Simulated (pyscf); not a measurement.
One four-centre exchange on the singlet surface with elements of a group swapped. CCSD(T)/def2-TZVPP + ΔMP2(QZVPP), eV, from the separated reactants. Optimised with ωB97X-D3(BJ)/def2-SVP in PySCF. Correlated levels are frozen-core, on RHF or UHF. ΔMP2 is the change of the MP2 total energy from the triple- to the quadruple-zeta basis.

| step | barrier | reaction energy | imaginary mode (i cm⁻¹) |
|---|---|---|---|
| `[SH2]` + `[Cl][GaH2]` → `[SH][GaH2]` + `[ClH]` | 0.21 | +0.26 | 564 |
| `[SeH2]` + `[Cl][GaH2]` → `[GaH2][SeH]` + `[ClH]` | ___ | ___ | 700 |
| `[SeH2]` + `[F][GaH2]` → `[GaH2][SeH]` + `[FH]` | -0.17 | -0.22 | 752 |

**Question.** Some entries are withheld; supply them.

**Answer.** 
- `[SeH2]` + `[Cl][GaH2]` → `[GaH2][SeH]` + `[ClH]`, barrier: 0.10
- `[SeH2]` + `[Cl][GaH2]` → `[GaH2][SeH]` + `[ClH]`, reaction energy: +0.11

Row 1: On the reactant side the descent ends in an adduct with a Ga–S contact, 0.69 eV under the separated species and 0.76 eV under the saddle at ωB97X-D3(BJ)/def2-TZVP. On the product side the descent ends in a complex, 0.32 eV under the separated species and 0.12 eV under the saddle at ωB97X-D3(BJ)/def2-TZVP. Row 2: On the reactant side the descent ends in an adduct with a Ga–Se contact, 0.69 eV under the separated species and 0.64 eV under the saddle at ωB97X-D3(BJ)/def2-TZVP. On the product side the descent ends in a complex, 0.33 eV under the separated species and 0.17 eV under the saddle at ωB97X-D3(BJ)/def2-TZVP. Row 3: On the reactant side the descent ends in an adduct with a Ga–Se contact, 0.66 eV under the separated species and 0.34 eV under the saddle at ωB97X-D3(BJ)/def2-TZVP. On the product side the descent ends in an adduct with a F–Ga contact, 0.43 eV under the separated species and 0.37 eV under the saddle at ωB97X-D3(BJ)/def2-TZVP. Each row is the saddle that its search found. The CCSD(T) − MP2 part came from the unnamed code, without density fitting, on the same reference. The frozen core leaves the outer d or s,p core shells of the metals and heavy elements correlated in the MP2 and CC values, and def2-TZVPP describes them poorly, which can shift differences by a few kcal/mol. Elements up to Kr have no core potential and no relativistic terms here.
